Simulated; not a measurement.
The input, for the program:

```yaml
crystal:
  periodic: [false, false, false]
  atoms:
    - {symbol: B, position_ang: [0.000000, 0.000000, 0.000000]}
    - {symbol: Cl, position_ang: [0.000000, 0.000000, 1.596400]}
basis:
  gaussian: {orbitals: cc-pVDZ}
total_charge: 1
magnetization: {spin_polarized: false, initial_magnetization: 3}
correlation: {method: bccd_t, electrons: outside_noble_gas}
accuracy: high
output: {forces: true}
```

```sh
$ dft run in.yaml --threads 1 --pin off --events-out ev --progress --plain --max-ram 2393MiB
```

The program prints:

```
630 factors; integrals over basis functions are off by at most 3.6e-9 eV
mean field evaluation 1: about -13158.3490 eV, gradient 8.6e0 eV
mean field evaluation 2: about -13158.4366 eV, gradient 8.7e0 eV
mean field evaluation 4: about -13159.5475 eV, gradient 6.5e-1 eV
mean field evaluation 8: about -13159.5565 eV, gradient 4.0e-2 eV
mean field evaluation 16: about -13159.5565 eV, gradient 2.0e-3 eV
mean field evaluation 32: about -13159.8857 eV, gradient 8.2e-1 eV
mean field evaluation 64: about -13159.5565 eV, gradient 5.8e-6 eV
mean field evaluation 96: about -13159.5565 eV, gradient 6.9e-8 eV
mean field evaluation 128: about -13159.5499 eV, gradient 4.6e-1 eV
mean field evaluation 160: about -13159.5553 eV, gradient 4.7e-1 eV
...
mean field -13159.96579072 eV, -483.6198226638 hartree, gradient 7.3e-9 eV, S^2 3.750000; 9 other end points of the search recorded, 0 dependent functions left out
...
determinant -13159.96579072 eV, -483.6198226638 hartree, with singles and doubles -13164.30016156 eV, -483.7791078543 hartree
determinant -13159.55654466 eV, -483.6047831484 hartree, with singles and doubles -13163.88972137 eV, -483.7640244554 hartree
determinant -13159.96579072 eV, -483.6198226638 hartree, with singles and doubles -13164.30668822 eV, -483.7793477044 hartree
determinant -13159.55654466 eV, -483.6047831484 hartree, with singles and doubles -13163.89350599 eV, -483.7641635378 hartree
...
6 core orbitals not correlated: weight in the atoms' cores, before any rotation towards them, 1.000 or more for the frozen orbitals, at most 0.000 for the correlated occupied ones
reference -13159.96579072 eV, -483.6198226638 hartree; 6, 3 occupied and 20, 23 virtual orbitals, 630 factors
second order -3.62195778 eV of doubles, -0.10069645 eV of singles
...
cycle  12  -4.33780130 eV  change   -6.8e-8 eV  update   1.2e-7
cycle  13  -4.33780131 eV  change   -9.6e-9 eV  update   4.7e-8
cycle  14  -4.33780132 eV  change   -7.1e-9 eV  update   2.4e-8
cycle  15  -4.33780133 eV  change   -1.1e-8 eV  update   1.5e-8
cycle  16  -4.33780114 eV  change    1.9e-7 eV  update   5.9e-8
cycle  17  -4.33780109 eV  change    4.8e-8 eV  update   3.1e-8
cycle  18  -4.33780106 eV  change    3.0e-8 eV  update   1.9e-8
cycle  19  -4.33780106 eV  change    4.0e-9 eV  update   6.8e-9
cycle  20  -4.33780106 eV  change  -3.9e-10 eV  update   3.1e-9
cycle  21  -4.33780106 eV  change   4.8e-10 eV  update  8.8e-10
perturbative correction -0.10714502 eV, -0.0039375069 hartree
the calculation of the forces begins
Total energy: -13164.41073680 eV, -483.7831714192 hartree
Atom 0 at     0.000000     0.000000     0.000000 Å, force     0.000000     0.000000    -8.583019 eV/Å
Atom 1 at     0.000000     0.000000     1.596400 Å, force    -0.000000    -0.000000     8.583019 eV/Å
Dipole moment:    -0.000000     0.000000    -0.012950 e Å
```

Forces (eV/Å):
```
B    0.000  0.000 -8.583
Cl   0.000  0.000  8.583
```

Ran on 1 thread of Arm Neoverse V2, shared host: 4 s wall, 0.16 GiB peak host memory.
